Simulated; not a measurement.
in.yaml

```yaml
crystal:
  periodic: [false, false, false]
  atoms:
    - {symbol: Al, position_ang: [-0.072371, 0.047228, 0.788770]}
    - {symbol: C, position_ang: [0.036200, -0.086949, -1.460548]}
    - {symbol: H, position_ang: [0.835681, 1.364621, 0.124884]}
    - {symbol: H, position_ang: [0.740324, -1.200503, 1.316258]}
    - {symbol: H, position_ang: [-0.556393, -1.044930, -1.445265]}
    - {symbol: H, position_ang: [-0.596083, 0.711766, -1.906558]}
    - {symbol: H, position_ang: [1.082401, -0.059110, -1.799874]}
basis:
  gaussian: {orbitals: cc-pVDZ, fitting: {mean_field: def2-universal-jkfit}, point_charges: [{charge: -1.00, position_ang: [4.856, -0.884, -0.877]}]}
magnetization: {spin_polarized: false, initial_magnetization: 2}
correlation: {method: bccd_t, electrons: outside_noble_gas, diis_vectors: 4}
scf: {lower_state_search: off}
```

```sh
$ dft run in.yaml --threads 1 --pin off --events-out ev --progress --plain --max-ram 2393MiB
```

Log:

```
these checks for a lower state are left out or cut short: stability, starts, cluster_reference, orbital_swaps, neighbouring_geometries, increment
293 factors; integrals over basis functions are off by at most 4.2e-1 eV
mean field evaluation 1: about -7687.6168 eV, gradient 1.5e1 eV
mean field evaluation 2: about -7688.7481 eV, gradient 7.0e0 eV
mean field evaluation 4: about -7689.0279 eV, gradient 9.2e-1 eV
mean field evaluation 8: about -7689.0600 eV, gradient 1.6e-6 eV
mean field -7689.06003073 eV, -282.5677442973 hartree, gradient 1.6e-6 eV, S^2 2.000000; 0 other end points of the search recorded, 0 dependent functions left out
6 core orbitals not correlated: weight in the atoms' cores, before any rotation towards them, 1.000 or more for the frozen orbitals, at most 0.000 for the correlated occupied ones
reference -7689.06003073 eV, -282.5677442973 hartree; 7, 5 occupied and 44, 46 virtual orbitals, 293 factors
second order -5.45733164 eV of doubles, -0.08687664 eV of singles
cycle   1  -6.36689949 eV  change   -8.2e-1 eV  update   7.8e-2
cycle   2  -6.68006159 eV  change   -3.1e-1 eV  update   3.5e-2
cycle   3  -6.72516215 eV  change   -4.5e-2 eV  update   2.1e-2
cycle   4  -6.71886549 eV  change    6.3e-3 eV  update   1.4e-2
cycle   5  -6.71393789 eV  change    4.9e-3 eV  update   7.6e-3
cycle   6  -6.71223375 eV  change    1.7e-3 eV  update   3.6e-3
cycle   7  -6.71247154 eV  change   -2.4e-4 eV  update   1.5e-3
cycle   8  -6.71273787 eV  change   -2.7e-4 eV  update   6.6e-4
cycle   9  -6.71260720 eV  change    1.3e-4 eV  update   2.8e-4
cycle  10  -6.71248994 eV  change    1.2e-4 eV  update   1.2e-4
cycle  11  -6.71244699 eV  change    4.3e-5 eV  update   5.9e-5
cycle  12  -6.71243790 eV  change    9.1e-6 eV  update   2.9e-5
cycle  13  -6.71244150 eV  change   -3.6e-6 eV  update   1.4e-5
cycle  14  -6.71244013 eV  change    1.4e-6 eV  update   7.9e-6
perturbative correction -0.17966054 eV, -0.0066024031 hartree
Total energy: -7695.95213140 eV, -282.8210243253 hartree
Checks for a lower state left out: stability, starts, cluster_reference, orbital_swaps, neighbouring_geometries, increment
```

Ran on 1 thread of AMD EPYC 7B13, shared host: 2 s wall, 0.19 GiB peak host memory.
